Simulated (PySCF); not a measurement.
# Solver options tried on AlSi (quartet)

The same problem is solved with other solver options, one edit a run.

Program: PySCF 2.14.0. Level of theory: method and basis as typed in the scripts. These are calculated values, not measurements.

6 further runs of the same task are left out: 6 that didn't finish.

### 1 Where the work starts

AlSi (quartet): 2 atoms, charge 0, spin multiplicity 4.

Bond lengths: Al1–Si2 2.310 Å.

### 2 Base script

input.py reads:

```python
from pyscf import gto, scf, ci

mol = gto.M(
    atom='Al 0 0 0; Si 0 0 2.31',
    basis='crenbl',
    ecp={'Al': 'crenbl', 'Si': 'crenbl'},
    charge=0,
    spin=3,
    symmetry=True,
    verbose=4,
)
mf = scf.ROHF(mol)
mf.kernel()
ci.CISD(mf).kernel()
mf.dip_moment()
print('orbital energies (hartree):', mf.mo_energy[..., max(0, mol.nelec[1]-3):mol.nelec[0]+3].round(4))
```

Command:

```bash
> OMP_NUM_THREADS=1 python input.py
```

Its log is not repeated here.

In short: E(SCF) = -5.587668 Eh, 13 cycles, E(CISD) − E(SCF) = -0.07244 Eh, μ = 1.35 D (of the SCF density).

The bond length is a typed value, not an optimised one. The quartet is typed in the script; nothing here shows that it is the ground state.

### 3 Smearing width 0.01 hartree

Variant 1 changes smearing width: none → 0.01 hartree; step after the SCF: cisd → none.

input.py: that of step 2 with these lines changed.

```diff
@@ -1,2 +1,2 @@
-from pyscf import gto, scf, ci
+from pyscf import gto, scf
 
@@ -12,4 +12,4 @@
 mf = scf.ROHF(mol)
+mf = scf.addons.smearing_(mf, sigma=0.01, method='fermi')
 mf.kernel()
-ci.CISD(mf).kernel()
 mf.dip_moment()
```

Command:

```bash
> OMP_NUM_THREADS=1 python input.py
```

The log of the run:

```text
PySCF version 2.14.0

[INPUT] verbose = 4
[INPUT] num. atoms = 2
[INPUT] num. electrons = 7
[INPUT] charge = 0
[INPUT] spin (= nelec alpha-beta = 2S) = 3
[INPUT] symmetry True subgroup None
[INPUT] Mole.unit = angstrom
[INPUT] Symbol           X                Y                Z      unit          X                Y                Z       unit  Magmom
[INPUT]  1 Al     0.000000000000   0.000000000000   0.000000000000 AA    0.000000000000   0.000000000000   0.000000000000 Bohr   0.0
[INPUT]  2 Si     0.000000000000   0.000000000000   2.310000000000 AA    0.000000000000   0.000000000000   4.365267347745 Bohr   0.0

nuclear repulsion = 2.74897252425974
point group symmetry = Coov
symmetry origin: [0.         0.         2.26347196]
symmetry axis x: [1. 0. 0.]
symmetry axis y: [0. 1. 0.]
symmetry axis z: [0. 0. 1.]
num. orbitals of irrep A1 = 16
num. orbitals of irrep E1x = 8
num. orbitals of irrep E1y = 8
number of shells = 16
number of NR pGTOs = 32
number of NR cGTOs = 32
basis = crenbl
ecp = {'Al': 'crenbl', 'Si': 'crenbl'}

******** <class 'pyscf.scf.smearing.SmearingSymAdaptedRHF'> ********
method = SmearingSymAdaptedRHF
initial guess = minao
damping factor = 0
level_shift factor = 0
DIIS = <class 'pyscf.scf.diis.CDIIS'>
diis_start_cycle = 1
diis_space = 8
diis_damp = 0
SCF conv_tol = 1e-09
SCF conv_tol_grad = None
SCF max_cycles = 50
direct_scf = True
direct_scf_tol = 1e-13
Freeze 0 electrons in irreps []
    7 free electrons in irreps A1 E1x E1y

WARN: Invalid number of electrons 7 for RHF method.

Set gradient conv threshold to 3.16228e-05
Initial guess from minao.
init E= 0.573128683871657
    sigma = 0.01  Optimized mu = -0.111188405683  entropy = 3.30321175276
    Total E(T) = -5.37401364371283  Free energy = -5.40704576124039  E0 = -5.39052970247661
cycle= 1 E= -5.37401364371283  delta_E= -5.95  |g|= 0.185  |ddm|= 2.03
    sigma = 0.01  Optimized mu = -0.168678495916  entropy = 2.25586754651
    Total E(T) = -5.41754289063813  Free energy = -5.44010156610321  E0 = -5.42882222837067
cycle= 2 E= -5.41754289063813  delta_E= -0.0435  |g|= 0.0914  |ddm|= 0.443
    sigma = 0.01  Optimized mu = -0.188371427782  entropy = 2.24939724776
    Total E(T) = -5.41924924757099  Free energy = -5.44174322004858  E0 = -5.43049623380978
cycle= 3 E= -5.41924924757099  delta_E= -0.00171  |g|= 0.0789  |ddm|= 0.27
    sigma = 0.01  Optimized mu = -0.179608805339  entropy = 2.2494010504
    Total E(T) = -5.42347898423961  Free energy = -5.4459729947436  E0 = -5.43472598949161
cycle= 4 E= -5.42347898423961  delta_E= -0.00423  |g|= 0.00454  |ddm|= 0.128
    sigma = 0.01  Optimized mu = -0.180960206237  entropy = 2.24939486313
    Total E(T) = -5.42351599494832  Free energy = -5.4460099435796  E0 = -5.43476296926396
cycle= 5 E= -5.42351599494832  delta_E= -3.7e-05  |g|= 0.000836  |ddm|= 0.0201
    sigma = 0.01  Optimized mu = -0.180639623323  entropy = 2.24939313913
    Total E(T) = -5.42351854381767  Free energy = -5.44601247520902  E0 = -5.43476550951334
cycle= 6 E= -5.42351854381767  delta_E= -2.55e-06  |g|= 0.000348  |ddm|= 0.00602
    sigma = 0.01  Optimized mu = -0.180663537793  entropy = 2.24939287156
    Total E(T) = -5.42351924735552  Free energy = -5.44601317607113  E0 = -5.43476621171332
cycle= 7 E= -5.42351924735552  delta_E= -7.04e-07  |g|= 0.000118  |ddm|= 0.00298
    sigma = 0.01  Optimized mu = -0.18065061034  entropy = 2.24939280881
    Total E(T) = -5.42351939812244  Free energy = -5.4460133262105  E0 = -5.43476636216647
cycle= 8 E= -5.42351939812244  delta_E= -1.51e-07  |g|= 1.45e-05  |ddm|= 0.00169
    sigma = 0.01  Optimized mu = -0.180659011631  entropy = 2.24939273326
    Total E(T) = -5.42351940051295  Free energy = -5.44601332784551  E0 = -5.43476636417923
cycle= 9 E= -5.42351940051295  delta_E= -2.39e-09  |g|= 1.44e-06  |ddm|= 0.000194
    sigma = 0.01  Optimized mu = -0.180658620135  entropy = 2.24939273935
    Total E(T) = -5.42351940045978  Free energy = -5.44601332785326  E0 = -5.43476636415652
cycle= 10 E= -5.42351940045978  delta_E= 5.32e-11  |g|= 1.06e-07  |ddm|= 2.09e-05
    sigma = 0.01  Optimized mu = -0.180658628324  entropy = 2.24939273936
    Total E(T) = -5.42351940045968  Free energy = -5.44601332785328  E0 = -5.43476636415648
Extra cycle  E= -5.42351940045968  delta_E= 9.95e-14  |g|= 2.94e-08  |ddm|= 6.75e-07
converged SCF energy = -5.42351940045968
Dipole moment(X, Y, Z, Debye):  0.00000,  0.00000, -2.17879
orbital energies (hartree): [-0.6263 -0.3801 -0.1916 -0.1916 -0.0478  0.0481  0.0481  0.1303]
```

It took 0.58 s on 1 thread of Intel Xeon Platinum 8488C, shared host.

The smearing width (0.01 hartree) was meant as a poor choice, so the numbers below may not describe AlSi (quartet) as the base run means it. Result: E(SCF) = -5.423519 Eh, 10 cycles, μ = 2.18 D.

Smearing with one chemical potential does not keep the typed spin. The energy is that at the smeared occupations, without the entropy term. Smearing with one chemical potential need not keep the typed spin, and ⟨S²⟩ has no meaning at fractional occupations.

### 4 Level shift 0.3 hartree

Variant 2 changes level shift: none → 0.3 hartree.

input.py: that of step 2 with these lines changed.

```diff
@@ -12,2 +12,3 @@
 mf = scf.ROHF(mol)
+mf.level_shift = 0.3
 mf.kernel()
```

Command:

```bash
> OMP_NUM_THREADS=1 python input.py
```

The log of the run:

```text
[... 28 set-up lines left out, the same as in an earlier log ...]
******** <class 'pyscf.scf.hf_symm.SymAdaptedROHF'> ********
method = SymAdaptedROHF
[... 2 set-up lines left out, the same as in an earlier log ...]
level_shift factor = 0.3
[... 9 set-up lines left out, the same as in an earlier log ...]
num. doubly occ = 2  num. singly occ = 3
[... 3 set-up lines left out, the same as in an earlier log ...]
init E= 0.573128683871656
HOMO (A1) = 0.12370360595018  LUMO (E1y) = 0.296777919141124
cycle= 1 E= -5.56020892577127  delta_E= -6.13  |g|= 0.424  |ddm|= 1.53
HOMO (E1y) = 0.00446619911760928  LUMO (E1y) = 0.340830554113203
cycle= 2 E= -5.58389170672449  delta_E= -0.0237  |g|= 0.0456  |ddm|= 0.231
HOMO (E1y) = 0.0165260453214495  LUMO (E1y) = 0.355982075178618
cycle= 3 E= -5.58515737022982  delta_E= -0.00127  |g|= 0.0136  |ddm|= 0.0551
HOMO (E1y) = 0.0209239924177624  LUMO (E1y) = 0.355074128649888
cycle= 4 E= -5.58575670317614  delta_E= -0.000599  |g|= 0.00965  |ddm|= 0.0387
HOMO (E1y) = 0.0205871180167006  LUMO (E1y) = 0.355429161996135
cycle= 5 E= -5.58626496329733  delta_E= -0.000508  |g|= 0.00779  |ddm|= 0.0364
HOMO (E1y) = 0.0222637918129054  LUMO (E1y) = 0.354190713848712
cycle= 6 E= -5.58681065208797  delta_E= -0.000546  |g|= 0.00616  |ddm|= 0.0495
HOMO (E1y) = 0.022740309904397  LUMO (E1y) = 0.35326918410962
cycle= 7 E= -5.58740359329529  delta_E= -0.000593  |g|= 0.00393  |ddm|= 0.0854
HOMO (E1y) = 0.02286552965616  LUMO (E1y) = 0.353621077891566
cycle= 8 E= -5.58758978165553  delta_E= -0.000186  |g|= 0.00235  |ddm|= 0.0489
HOMO (E1y) = 0.0228073841283573  LUMO (E1y) = 0.353282798110813
cycle= 9 E= -5.58765516734186  delta_E= -6.54e-05  |g|= 0.00124  |ddm|= 0.0341
HOMO (E1y) = 0.0228117382132236  LUMO (E1y) = 0.353363120550488
cycle= 10 E= -5.58766535562827  delta_E= -1.02e-05  |g|= 0.000628  |ddm|= 0.0111
HOMO (E1y) = 0.0229312852099263  LUMO (E1y) = 0.35331326994356
cycle= 11 E= -5.58766782513281  delta_E= -2.47e-06  |g|= 0.000291  |ddm|= 0.00603
HOMO (E1y) = 0.0229248546380231  LUMO (E1y) = 0.353308033468633
cycle= 12 E= -5.5876681262771  delta_E= -3.01e-07  |g|= 0.000124  |ddm|= 0.00122
HOMO (E1y) = 0.0229367403157319  LUMO (E1y) = 0.353298887995054
cycle= 13 E= -5.58766820619536  delta_E= -7.99e-08  |g|= 5.47e-05  |ddm|= 0.000927
HOMO (E1y) = 0.0229404918198376  LUMO (E1y) = 0.353296967703332
cycle= 14 E= -5.58766821808568  delta_E= -1.19e-08  |g|= 2.37e-05  |ddm|= 0.00026
HOMO (E1y) = 0.0229396576269107  LUMO (E1y) = 0.353297574990672
cycle= 15 E= -5.58766822013518  delta_E= -2.05e-09  |g|= 1.01e-05  |ddm|= 9.92e-05
HOMO (E1y) = 0.0229422829470018  LUMO (E1y) = 0.35329679794519
cycle= 16 E= -5.5876682205512  delta_E= -4.16e-10  |g|= 4.83e-06  |ddm|= 5.44e-05
HOMO (E1y) = -0.12705911786683  LUMO (E1y) = 0.0532977229463939
Extra cycle  E= -5.58766822062704  delta_E= -7.58e-11  |g|= 5.33e-06  |ddm|= 3.25e-05
converged SCF energy = -5.58766822062704

WARN: RCISD method does not support ROHF method. ROHF object is converted to UHF object and UCISD method is called.

******** <class 'pyscf.ci.ucisd.UCISD'> ********
CISD nocc = (np.int64(5), np.int64(2)), nmo = (32, 32)
max_cycle = 50
direct = 0
conv_tol = 1e-09
max_cycle = 50
max_space = 12
lindep = 0
nroots = 1
Init t2, MP2 energy = -0.050437859327212
UCISD converged
E(UCISD) = -5.660104008835145  E_corr = -0.07243578820810226
Dipole moment(X, Y, Z, Debye):  0.00000,  0.00000, -1.35484
orbital energies (hartree): [-0.616  -0.3689 -0.1408 -0.1271 -0.1271  0.0533  0.0533  0.1338]
```

Wall time 0.97 s (1 thread of Intel Xeon Platinum 8488C, shared host); peak memory 0.16 GiB.

Result: E(SCF) = -5.587668 Eh (no change), 16 cycles, E(CISD) − E(SCF) = -0.07244 Eh, μ = 1.35 D (of the SCF density).

### 5 DIIS space 20

Variant 3 changes DIIS space: default → 20.

input.py: that of step 2 with these lines changed.

```diff
@@ -12,2 +12,3 @@
 mf = scf.ROHF(mol)
+mf.diis_space = 20
 mf.kernel()
```

Command:

```bash
> OMP_NUM_THREADS=1 python input.py
```

The log of the run:

```text
[... 35 set-up lines left out, the same as in an earlier log ...]
diis_space = 20
[... 10 set-up lines left out, the same as in an earlier log ...]
init E= 0.573128683871656
HOMO (A1) = -0.0928050461181402  LUMO (E1y) = 0.0360426141971787
cycle= 1 E= -5.56760613079154  delta_E= -6.14  |g|= 0.281  |ddm|=  1.6
HOMO (E1y) = -0.153186250207014  LUMO (E1y) = 0.0434950632245598
cycle= 2 E= -5.5839376043351  delta_E= -0.0163  |g|= 0.0215  |ddm|= 0.311
HOMO (E1y) = -0.127279581018307  LUMO (E1y) = 0.0578097813515997
cycle= 3 E= -5.58523630484055  delta_E= -0.0013  |g|= 0.0103  |ddm|= 0.0735
HOMO (E1y) = -0.130368443539068  LUMO (E1y) = 0.0557027722320967
cycle= 4 E= -5.58595409129532  delta_E= -0.000718  |g|= 0.0088  |ddm|= 0.0501
HOMO (E1y) = -0.128020402155391  LUMO (E1y) = 0.0540168783097267
cycle= 5 E= -5.58664226846521  delta_E= -0.000688  |g|= 0.00755  |ddm|= 0.0594
HOMO (E1y) = -0.127419572626996  LUMO (E1y) = 0.0539135432658951
cycle= 6 E= -5.58718504449894  delta_E= -0.000543  |g|= 0.00564  |ddm|= 0.069
HOMO (E1y) = -0.127090808445824  LUMO (E1y) = 0.0529432265633587
cycle= 7 E= -5.58762311865861  delta_E= -0.000438  |g|= 0.00227  |ddm|= 0.109
HOMO (E1y) = -0.127324153317263  LUMO (E1y) = 0.0533937113276438
cycle= 8 E= -5.58766414427435  delta_E= -4.1e-05  |g|= 0.00101  |ddm|= 0.0488
HOMO (E1y) = -0.127163247385965  LUMO (E1y) = 0.0533466879015501
cycle= 9 E= -5.58766779101962  delta_E= -3.65e-06  |g|= 0.000366  |ddm|= 0.0119
HOMO (E1y) = -0.127079414511043  LUMO (E1y) = 0.0532922907268637
cycle= 10 E= -5.58766784815825  delta_E= -5.71e-08  |g|= 0.000272  |ddm|= 0.00568
HOMO (E1y) = -0.127057864629985  LUMO (E1y) = 0.0532997661498129
cycle= 11 E= -5.58766822018707  delta_E= -3.72e-07  |g|= 1.58e-05  |ddm|= 0.00337
HOMO (E1y) = -0.12705644483641  LUMO (E1y) = 0.0532965628538714
cycle= 12 E= -5.58766822035461  delta_E= -1.68e-10  |g|= 7.28e-06  |ddm|= 0.000151
HOMO (E1y) = -0.12705746395331  LUMO (E1y) = 0.0532963490247152
Extra cycle  E= -5.58766822053147  delta_E= -1.77e-10  |g|= 4.68e-06  |ddm|= 3.17e-05
converged SCF energy = -5.58766822053147

WARN: RCISD method does not support ROHF method. ROHF object is converted to UHF object and UCISD method is called.

******** <class 'pyscf.ci.ucisd.UCISD'> ********
CISD nocc = (np.int64(5), np.int64(2)), nmo = (32, 32)
max_cycle = 50
direct = 0
conv_tol = 1e-09
max_cycle = 50
max_space = 12
lindep = 0
nroots = 1
Init t2, MP2 energy = -0.0504364921987519
UCISD converged
E(UCISD) = -5.660103745436759  E_corr = -0.0724355249052856
Dipole moment(X, Y, Z, Debye):  0.00000,  0.00000, -1.35466
orbital energies (hartree): [-0.616  -0.3689 -0.1408 -0.1271 -0.1271  0.0533  0.0533  0.1338]
```

Wall time 0.93 s (1 thread of Intel Xeon Platinum 8488C, shared host); peak memory 0.16 GiB.

This run: E(SCF) = -5.587668 Eh (no change), 12 cycles, E(CISD) − E(SCF) = -0.07244 Eh, μ = 1.35 D (of the SCF density).

### 6 Initial guess core

Variant 4 changes initial guess: minao → core.

input.py: that of step 2 with these lines changed.

```diff
@@ -12,2 +12,3 @@
 mf = scf.ROHF(mol)
+mf.init_guess = 'core'
 mf.kernel()
```

Command:

```bash
> OMP_NUM_THREADS=1 python input.py
```

The log of the run:

```text
[... 30 set-up lines left out, the same as in an earlier log ...]
initial guess = core
[... 15 set-up lines left out, the same as in an earlier log ...]
init E= 0.573128683871656
HOMO (A1) = -0.0928050461181402  LUMO (E1y) = 0.0360426141971787
cycle= 1 E= -5.56760613079154  delta_E= -6.14  |g|= 0.281  |ddm|=  1.6
HOMO (E1y) = -0.153186250207014  LUMO (E1y) = 0.0434950632245598
cycle= 2 E= -5.5839376043351  delta_E= -0.0163  |g|= 0.0215  |ddm|= 0.311
HOMO (E1y) = -0.127279581018307  LUMO (E1y) = 0.0578097813515997
cycle= 3 E= -5.58523630484055  delta_E= -0.0013  |g|= 0.0103  |ddm|= 0.0735
HOMO (E1y) = -0.130368443539068  LUMO (E1y) = 0.0557027722320967
cycle= 4 E= -5.58595409129532  delta_E= -0.000718  |g|= 0.0088  |ddm|= 0.0501
HOMO (E1y) = -0.128020402155391  LUMO (E1y) = 0.0540168783097267
cycle= 5 E= -5.58664226846521  delta_E= -0.000688  |g|= 0.00755  |ddm|= 0.0594
HOMO (E1y) = -0.127419572626996  LUMO (E1y) = 0.0539135432658951
cycle= 6 E= -5.58718504449894  delta_E= -0.000543  |g|= 0.00564  |ddm|= 0.069
HOMO (E1y) = -0.127090808445824  LUMO (E1y) = 0.0529432265633587
cycle= 7 E= -5.58762311865861  delta_E= -0.000438  |g|= 0.00227  |ddm|= 0.109
HOMO (E1y) = -0.127324153317263  LUMO (E1y) = 0.0533937113276438
cycle= 8 E= -5.58766414427435  delta_E= -4.1e-05  |g|= 0.00101  |ddm|= 0.0488
HOMO (E1y) = -0.127163247385965  LUMO (E1y) = 0.0533466879015501
cycle= 9 E= -5.58766779101962  delta_E= -3.65e-06  |g|= 0.000366  |ddm|= 0.0119
HOMO (E1y) = -0.127073749875313  LUMO (E1y) = 0.053290311962786
cycle= 10 E= -5.58766787482606  delta_E= -8.38e-08  |g|= 0.000262  |ddm|= 0.00559
HOMO (E1y) = -0.127053822135314  LUMO (E1y) = 0.0532995640284801
cycle= 11 E= -5.5876682185465  delta_E= -3.44e-07  |g|= 2.37e-05  |ddm|= 0.00344
HOMO (E1y) = -0.127056984081805  LUMO (E1y) = 0.0532965592585821
cycle= 12 E= -5.58766822018863  delta_E= -1.64e-09  |g|= 9.01e-06  |ddm|= 0.000337
HOMO (E1y) = -0.127056823793987  LUMO (E1y) = 0.0532964231570074
cycle= 13 E= -5.58766822066353  delta_E= -4.75e-10  |g|= 4.77e-07  |ddm|= 0.000128
HOMO (E1y) = -0.127057000980986  LUMO (E1y) = 0.0532964648050081
Extra cycle  E= -5.58766822066428  delta_E= -7.53e-13  |g|= 2.14e-07  |ddm|= 2.21e-06
converged SCF energy = -5.58766822066428

WARN: RCISD method does not support ROHF method. ROHF object is converted to UHF object and UCISD method is called.

******** <class 'pyscf.ci.ucisd.UCISD'> ********
CISD nocc = (np.int64(5), np.int64(2)), nmo = (32, 32)
max_cycle = 50
direct = 0
conv_tol = 1e-09
max_cycle = 50
max_space = 12
lindep = 0
nroots = 1
Init t2, MP2 energy = -0.050437846900375
UCISD converged
E(UCISD) = -5.660103977288967  E_corr = -0.07243575662468515
Dipole moment(X, Y, Z, Debye):  0.00000,  0.00000, -1.35470
orbital energies (hartree): [-0.616  -0.3689 -0.1408 -0.1271 -0.1271  0.0533  0.0533  0.1338]
```

It took 1 s on 1 thread of Intel Xeon Platinum 8488C, shared host.

Result: E(SCF) = -5.587668 Eh (no change), 13 cycles, E(CISD) − E(SCF) = -0.07244 Eh, μ = 1.35 D (of the SCF density).

### 7 Side by side

```
                                      run  E(SCF) (hartree)  from base (eV)  cycles  SCF dipole (D)               after the SCF
                                     base         -5.587668               0      13            1.35  CISD correlation -1.971 eV
smearing width 0.01 hartree (poor choice)         -5.423519  not comparable      10            2.18                         n/a
                  level shift 0.3 hartree         -5.587668          0.0000      16            1.35  CISD correlation -1.971 eV
                            DIIS space 20         -5.587668          0.0000      12            1.35  CISD correlation -1.971 eV
                       initial guess core         -5.587668          0.0000      13            1.35  CISD correlation -1.971 eV
```

Wall time on 1 thread of Intel Xeon Platinum 8488C, shared host, start-up included: base 0.99 s; smearing width 0.01 hartree (poor choice) 0.58 s; level shift 0.3 hartree 0.97 s; DIIS space 20 0.93 s; initial guess core 1 s.

Distance from each run's final energy (log10 hartree) by cycle:

```
                                      run  cycle 1  cycle 2  cycle 3  cycle 5  cycle 8  cycle 12
                                     base     -1.7     -2.4     -2.6     -3.0     -5.4      -9.3
smearing width 0.01 hartree (poor choice)     -1.3     -2.2     -2.4     -5.5     -8.6      done
                  level shift 0.3 hartree     -1.6     -2.4     -2.6     -2.9     -4.1      -7.0
                            DIIS space 20     -1.7     -2.4     -2.6     -3.0     -5.4      -9.8
                       initial guess core     -1.7     -2.4     -2.6     -3.0     -5.4      -9.3
```

In words: The SCF energy stays the same, to the digits that matter, with level shift 0.3 hartree or DIIS space 20 or initial guess core. PySCF falls back to minao for a guess that it doesn't know or can't read, so that run repeats the base. The base needs 13 cycles and the run with level shift 0.3 hartree needs 16. Rows marked «poor choice» come from settings spoiled on purpose.
